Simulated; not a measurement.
The input, for the program:

```yaml
crystal:
  periodic: [false, false, false]
  atoms:
    - {symbol: Ga, position_ang: [0.000000, 0.025145, 0.002347]}
    - {symbol: H, position_ang: [0.000000, -2.047446, 0.002347]}
    - {symbol: H, position_ang: [0.000000, 0.160796, -1.694238]}
    - {symbol: H, position_ang: [0.000000, 0.147250, 1.529517]}
basis:
  gaussian: {orbitals: 6-31G}
total_charge: 1
magnetization: {spin_polarized: false, initial_magnetization: 1}
correlation: {method: mp2, electrons: outside_noble_gas}
accuracy: high
scf: {lower_state_search: light}
```

```sh
$ dft run in.yaml --threads 1 --pin off --events-out ev --progress --plain --max-ram 2393MiB
```

(1) Roughly how long does this take on 1 thread of Arm Neoverse V1, shared host, and how much host memory?

```
586 factors; integrals over basis functions are off by at most 7.3e-9 eV
mean field evaluation 1: about -52361.2669 eV, gradient 7.9e0 eV
mean field evaluation 2: about -52361.2853 eV, gradient 7.9e0 eV
mean field evaluation 4: about -52362.1198 eV, gradient 5.8e-1 eV
mean field evaluation 8: about -52362.1220 eV, gradient 5.0e-2 eV
mean field evaluation 16: about -52362.1220 eV, gradient 1.7e-8 eV
mean field -52362.12203264 eV, -1924.2724923786 hartree, gradient 1.7e-8 eV, S^2 0.750000; 0 other end points of the search recorded, 0 dependent functions left out
14 core orbitals not correlated: weight in the atoms' cores, before any rotation towards them, 0.994 or more for the frozen orbitals, at most 0.002 for the correlated occupied ones
reference -52362.12203264 eV, -1924.2724923786 hartree; 3, 2 occupied and 18, 19 virtual orbitals, 586 factors
second order -0.88922568 eV of doubles, -0.00911642 eV of singles
Total energy: -52363.02037475 eV, -1924.3055058419 hartree
```

## Answers

(1) 0.54 s wall and 0.06 GiB.
